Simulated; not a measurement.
Input file:

```yaml
crystal:
  periodic: [false, false, false]
  atoms:
    - {symbol: Al, position_ang: [0.000000, 0.000000, -0.321500]}
    - {symbol: Ga, position_ang: [0.000000, 0.000000, -2.992000]}
    - {symbol: H, position_ang: [0.000000, 0.000000, 3.313500]}
basis:
  gaussian: {orbitals: 6-31G}
magnetization: {spin_polarized: false, initial_magnetization: 1}
correlation: {active_space: {window: {electrons: 1, orbitals: 2}, fixed_orbitals: true}}
output: {forces: true}
```

```sh
$ dft run in.yaml --threads 1 --pin off --events-out ev --progress --plain --max-ram 2393MiB
```

Q: Roughly how long does this take on 1 thread of Arm Neoverse V2, shared host, and how much host memory?

A: 2.5 s wall and 0.17 GiB.

```
422 factors; integrals over basis functions are off by at most 3.1e-4 eV
mean field evaluation 1: about -58915.4213 eV, gradient 1.2e1 eV
mean field evaluation 2: about -58915.4278 eV, gradient 1.2e1 eV
mean field evaluation 4: about -58916.9336 eV, gradient 7.4e0 eV
mean field evaluation 8: about -58917.7559 eV, gradient 1.3e0 eV
mean field evaluation 16: about -58909.5845 eV, gradient 1.6e1 eV
mean field evaluation 32: about -58918.7613 eV, gradient 1.3e-1 eV
mean field evaluation 64: about -58917.9768 eV, gradient 7.6e0 eV
mean field evaluation 96: about -58918.8146 eV, gradient 5.1e-1 eV
mean field evaluation 128: about -58919.1310 eV, gradient 3.1e-1 eV
mean field evaluation 160: about -58918.8828 eV, gradient 1.2e0 eV
mean field evaluation 192: about -58918.9793 eV, gradient 3.9e0 eV
mean field -58919.14191995 eV, -2165.2385287293 hartree, gradient 1.6e-6 eV, S^2 0.750000; 11 other end points of the search recorded, 0 dependent functions left out
reference -58919.14191995 eV, -2165.2385287293 hartree; 23, 22 occupied and 21, 22 virtual orbitals, 422 factors
state -58919.14191995 eV, -2165.2385287293 hartree
the calculation of the forces begins
WARN: the results are in doubt because the space or a class takes a part of the degenerate orbitals at -0.2685 eV
Total energy: -58919.14191995 eV, -2165.2385287293 hartree
Atom 0 at     0.000000     0.000000    -0.321500 Å, force    -0.000000     0.000000     1.506148 eV/Å
Atom 1 at     0.000000     0.000000    -2.992000 Å, force    -0.000000     0.000000    -1.575652 eV/Å
Atom 2 at     0.000000     0.000000     3.313500 Å, force     0.000000    -0.000000     0.069504 eV/Å
Dipole moment:     0.000000    -0.000000    -0.052754 e Å
In doubt: the space or a class takes a part of the degenerate orbitals at -0.2685 eV
```

Forces (eV/Å):
```
Al   0.000  0.000  1.506
Ga   0.000  0.000 -1.576
H    0.000  0.000  0.070
```
